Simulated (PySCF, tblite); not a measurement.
# dichlorobutadiene (C₄H₄Cl₂): isotopologues and vibrational averages

Aim: rotational constants, zero-point energies and shieldings of isotopologues of dichlorobutadiene (C₄H₄Cl₂) (`C=CC=C(Cl)Cl`).

Programs: PySCF 2.14.0 with density-fitted response routines of our own, and tblite 0.8.0. All values are computed, except where a source is named. Atoms count from 0 throughout.

## 1. The molecule as given

10 atoms, charge 0, multiplicity 1; geometry from: force field or distance geometry start.

Bonds of the start (Å): C0–C1 1.26, C0–H6 1.10, C0–H7 1.11, C1–C2 1.50, C1–H8 1.11, C2–C3 1.29, C2–H9 1.08, C3–Cl4 1.75, C3–Cl5 1.77.

## 2. GFN2-xTB relaxation, lowest of a short conformer search

The job: settings as JSON, then the geometry in Å.

```
{"job": {"xc": "GFN2-xTB", "basis": "xTB", "kind": "relax"}, "charge": 0, "multiplicity": 1}
C     -1.793200     0.147400    -0.335700
C     -0.686400     0.274200     0.256400
C      0.610400    -0.332400    -0.198400
C      1.682100    -0.122600     0.480500
Cl     3.213000    -0.817500     0.006800
Cl     1.623000     0.733400     2.031300
H     -1.874800    -0.368900    -1.305400
H     -2.723400     0.601600     0.057400
H     -0.587700     0.773600     1.244600
H      0.572300    -0.870200    -1.139400
```

On the command line:

```bash
OMP_NUM_THREADS=1 python ens_run.py task.json out
```

This one command runs the whole study; its stages follow in the order run.

The log of the run:

```text
step      E/eV     max force
  0    -534.33374    5.411
  1    -534.39102    4.754
  2    -534.64308    1.035
  3    -534.67346    0.683
  4    -534.69300    0.598
  5    -534.71908    0.387
  6    -534.72620    0.350
  7    -534.73900    0.301
  8    -534.74506    0.308
  9    -534.74799    0.159
 10    -534.75033    0.172
 11    -534.75291    0.163
 12    -534.75494    0.153
 13    -534.75646    0.116
 14    -534.75787    0.119
 15    -534.75937    0.139
 16    -534.76056    0.119
 17    -534.76137    0.103
 18    -534.76209    0.092
 19    -534.76293    0.102
 20    -534.76379    0.106
 21    -534.76442    0.078
 22    -534.76484    0.061
 23    -534.76524    0.069
 24    -534.76567    0.072
 25    -534.76597    0.049
 26    -534.76610    0.024
 27    -534.76615    0.018
 28    -534.76618    0.016
 29    -534.76620    0.009
 30    -534.76620    0.006
 31    -534.76620    0.004
 32    -534.76621    0.004
```

Relaxing gained 0.432 eV and moved the atoms by 0.12 Å on average (rms).

## 3. Tight optimisation and Hessian

The job: settings as JSON, then the geometry in Å.

```
{"job": {"xc": "PBE0", "basis": "pcSseg-1", "grid": 2, "temperatures": [300, 400], "kind": "geom"}, "charge": 0, "multiplicity": 1}
C     -1.829838     0.137441    -0.390808
C     -0.705349     0.276833     0.306181
C      0.556818    -0.266972    -0.129088
C      1.710058    -0.147093     0.533292
Cl     3.178829    -0.826005    -0.052106
Cl     1.878364     0.684523     2.026902
H     -1.852596    -0.395015    -1.327165
H     -2.762345     0.550731    -0.049405
H     -0.702792     0.815245     1.242819
H      0.564382    -0.811071    -1.062560
```

The log of the run:

```text
step   0  E = -29242.3258870 eV  max force = 0.37524
step   1  E = -29242.3406395 eV  max force = 0.08060
step   2  E = -29242.3409395 eV  max force = 0.00710
step   3  E = -29242.3409435 eV  max force = 0.00132
step   4  E = -29242.3409435 eV  max force = 0.00132
step   5  E = -29242.3409436 eV  max force = 0.00018
harmonic wavenumbers (cm-1): 125.3 157.8 204.1 283.4 392.7 436.1 480.8 677.6 682.9 895.3 929.4 949.4 971.0 1034.2 1208.9 1279.5 1322.4 1443.1 1659.3 1713.1 3159.4 3187.7 3196.3 3255.4
```

Wall time 10 min (1 thread of Arm Neoverse V1, shared host); peak memory 0.71 GiB.

## 4. Displacements along the modes, parent

The job: settings as JSON, then the geometry in Å.

```
{"job": {"xc": "PBE0", "basis": "pcSseg-1", "grid": 2, "temperatures": [300, 400], "kind": "vib", "mass_numbers": [12, 12, 12, 12, 35, 35, 1, 1, 1, 1]}, "charge": 0, "multiplicity": 1}
C     -1.838759     0.135125    -0.396268
C     -0.711657     0.280627     0.306244
C      0.560329    -0.259592    -0.118714
C      1.720475    -0.148156     0.536308
Cl     3.181361    -0.838750    -0.071660
Cl     1.900098     0.682003     2.039520
H     -1.858703    -0.406404    -1.341071
H     -2.777857     0.555085    -0.045924
H     -0.729894     0.829119     1.247049
H      0.590138    -0.810438    -1.057424
```

The log of the run:

```text
mode    cm-1    km/mol   phi_rrr   E(+)/cm-1  E(-)/cm-1
  1    125.26     0.04       1.9      25.91      25.88
  2    157.76     0.79     -20.1      28.21      29.14
  3    204.08     0.52       2.2      40.51      40.38
  4    283.38     0.01     -13.6      50.58      51.48
  5    392.73     1.67      13.3      71.59      70.45
  6    436.06     7.18      35.8      79.78      77.22
  7    480.75     1.90       0.5      86.69      86.64
  8    677.60    17.32       0.5     123.39     123.33
  9    682.95    26.36      89.3     126.27     119.83
 10    895.31     1.44       0.7     164.07     164.02
 11    929.37   141.10     116.3     171.64     163.32
 12    949.41    56.19      -1.3     172.94     172.96
 13    971.00     9.18     -60.7     173.41     177.58
 14   1034.23    26.33       0.6     187.76     187.72
 15   1208.94    15.55    -146.8     212.48     223.03
 16   1279.48    28.17      22.9     231.95     230.23
 17   1322.43     0.43      80.6     241.35     235.39
 18   1443.10    16.41     -65.7     257.54     262.41
 19   1659.31    20.23    -140.0     293.98     304.03
 20   1713.06    35.34     221.3     316.52     300.62
 21   3159.38     1.75    1335.2     619.36     523.43
 22   3187.68     0.36   -1408.5     526.15     627.40
 23   3196.27     3.98    -776.8     550.53     606.32
 24   3255.39     2.97    -633.4     566.16     611.77
```

It took 11 min on 1 thread of Arm Neoverse V1, shared host; peak memory 0.76 GiB.

## 5. Displacements along the modes, 2H at atom 8

Changed since step 4:

```diff
@@ -1,2 +1,2 @@
-{"job": {"xc": "PBE0", "basis": "pcSseg-1", "grid": 2, "temperatures": [300, 400], "kind": "vib", "mass_numbers": [12, 12, 12, 12, 35, 35, 1, 1, 1, 1]}, "charge": 0, "multiplicity": 1}
+{"job": {"xc": "PBE0", "basis": "pcSseg-1", "grid": 2, "temperatures": [300, 400], "kind": "vib", "mass_numbers": [12, 12, 12, 12, 35, 35, 1, 1, 2, 1]}, "charge": 0, "multiplicity": 1}
 C     -1.838759     0.135125    -0.396268
```

The log of the run:

```text
mode    cm-1    km/mol   phi_rrr   E(+)/cm-1  E(-)/cm-1
  1    118.35     0.02      -2.1      24.95      25.00
  2    155.96     0.80     -20.3      27.88      28.82
  3    190.21     0.56      -1.3      36.29      36.37
  4    282.71     0.01     -13.4      50.47      51.35
  5    386.17     2.10     -11.1      69.31      70.29
  6    430.07     6.05      33.9      78.64      76.20
  7    479.42     1.62      -0.5      86.39      86.44
  8    665.24    20.54       0.1     120.60     120.58
  9    675.51    25.20      82.5     124.69     118.75
 10    849.83     4.09       1.1     153.70     153.63
 11    889.26    38.55       1.5     160.52     160.31
 12    907.24     9.52       0.8     165.54     165.49
 13    940.98   100.21      65.8     171.94     167.14
 14    949.42    55.76      -1.4     172.93     172.96
 15   1031.94    23.13     -41.1     184.52     187.28
 16   1227.77     2.41     -96.7     217.57     224.60
 17   1284.40    29.04      37.9     233.39     230.52
 18   1434.10    15.05      59.8     260.54     256.12
 19   1654.05    11.61     -27.5     297.03     298.99
 20   1700.43    46.55     219.0     314.17     298.42
 21   2359.55     1.77    1202.3     470.81     384.43
 22   3159.68     1.69    1362.2     620.47     522.60
 23   3193.58     2.55    1950.7     650.42     510.39
 24   3254.13     2.49    -633.5     566.05     611.67
```

Run time: 11 min. Hardware: 1 thread of Arm Neoverse V1, shared host; peak memory 0.64 GiB.

## 6. Vibrational averages by isotopologue

The job: settings as JSON, then the geometry in Å.

```
{"job": {"xc": "PBE0", "basis": "pcSseg-1", "grid": 2, "temperatures": [300, 400], "kind": "iso"}, "charge": 0, "multiplicity": 1}
C     -1.838759     0.135125    -0.396268
C     -0.711657     0.280627     0.306244
C      0.560329    -0.259592    -0.118714
C      1.720475    -0.148156     0.536308
Cl     3.181361    -0.838750    -0.071660
Cl     1.900098     0.682003     2.039520
H     -1.858703    -0.406404    -1.341071
H     -2.777857     0.555085    -0.045924
H     -0.729894     0.829119     1.247049
H      0.590138    -0.810438    -1.057424
```

The log of the run:

```text
parent
  Be/MHz 3485.627 1416.253 1007.069
  B0/MHz 3473.264 1409.706 1002.375
  ZPE/cm-1 14822.5
  <sigma>(0 K)/ppm 52.635 42.612 45.625 39.079 591.926 621.861 25.351 25.362 24.235 24.634
2H at atom 8
  Be/MHz 3455.27 1398.967 995.792
  B0/MHz 3443.546 1392.466 991.219
  ZPE/cm-1 14110.0
  <sigma>(0 K)/ppm 52.792 42.905 45.678 39.112 591.940 621.943 25.359 25.364 24.324 24.636
```

Rotational constants (MHz) at equilibrium and in the ground state:

```
isotopologue                      Be                      B0  zero-point change (cm⁻¹)
      parent  3485.6, 1416.3, 1007.1  3473.3, 1409.7, 1002.4                       0.0
2H at atom 8   3455.3, 1399.0, 995.8   3443.5, 1392.5, 991.2                    -712.5
```

Shieldings of the first species (ppm): at equilibrium, the vibrational parts at 0 K, and the averages:

```
atom  equilibrium  anharmonic  harmonic     0 K   300 K   400 K
  C0        57.28        0.15     -4.79   52.63   52.35   52.13
  C1        46.59       -0.15     -3.82   42.61   42.36   42.14
  C2        49.06       -0.74     -2.70   45.63   45.32   45.07
  C3        41.96       -1.17     -1.71   39.08   38.73   38.44
 Cl4       608.99       -4.45    -12.62  591.93  588.15  585.54
 Cl5       639.61       -4.69    -13.06  621.86  617.82  614.96
  H6        25.84        0.06     -0.55   25.35   25.35   25.34
  H7        25.85        0.00     -0.48   25.36   25.35   25.33
  H8        24.71        0.01     -0.48   24.24   24.23   24.23
  H9        25.07       -0.08     -0.36   24.63   24.61   24.59
```

Isotope effects on the shieldings at 0 K (ppb; positive means more shielded):

```
atom  2H at atom 8
  C0           157
  C1           294
  C2            54
  C3            34
 Cl4            14
 Cl5            82
  H6             8
  H7             2
  H8            89
  H9             2
```

## 7. Summary of results

| quantity | value |
| --- | --- |
| point group | Cs |
| B0 of the first species | 3473.3, 1409.7, 1002.4 MHz |
| zero-point energy | 14822 cm⁻¹ |
| zero-point change of σ(Cl5) | -17.75 ppm |

Zero-point motion changes the shielding of Cl5 most, by -17.75 ppm. The largest secondary isotope effect is 294 ppb on C1, 1 bond from the change (2H at atom 8). The job flags a low mode; perturbation theory is less sure for low modes. Internal rotors are held in one well.
